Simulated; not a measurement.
Which method gave which barrier?

Saddle point of C2F4, closed shell (C₂F₄ (FC(F)=C(F)F) → C₂F₄ (FC(F)=C(F)F); bonds formed: F1–C5, C2–F4; bonds broken: F1–C2, F4–C5), PBE0-D4/def2-TZVP structure:

```csv
atom,x (Å),y (Å),z (Å)
F1,0.8451,-1.4503,0.2511
C2,0.1632,-0.0099,-0.5968
F3,0.4921,-0.0297,-1.7960
F4,-0.8451,1.4490,-0.2591
C5,-0.1647,0.0099,0.6005
F6,-0.4907,0.0309,1.8000
```

Computed with an electronic-structure code (basis: def2-TZVPP, with def2-QZVPP for the basis limit); correlated methods freeze the cores. Extrapolation: Hartree–Fock as exp(−7.88 √X), correlation as X^−2.97. Four methods, as single points on the PBE0-D4 structures, gave these electronic barriers from the start structure: 112.37, 119.72, 131.57, 156.80 kcal/mol.

(1) The methods were, in alphabetical order, CCSD(T), HF, PBE-D4, r2SCAN-D4. Which gave which? (Judge from chemistry; the calculation decides.)

The T1 diagnostic stays at or below 0.021.

## Answers

(1) The calculation gives: PBE-D4 112.37; r2SCAN-D4 119.72; CCSD(T) 131.57; HF 156.80 kcal/mol. For comparison, CCSD(T) at an estimated basis limit (MP2 extrapolated from triple and quadruple zeta, plus CCSD(T) − MP2 in triple zeta) gives 129.12 kcal/mol.

For scale, one of the runs: CCSD(T)/def2-TZVPP, 186 basis functions, launched by `dft run in.yaml --threads 4 --pin off --events-out ev --progress --plain --max-ram 9574MiB`. Time: 120 s of wall clock on 4 CPU threads of an Arm Neoverse N1; the host was shared. Peak host memory: 2.4 GiB.
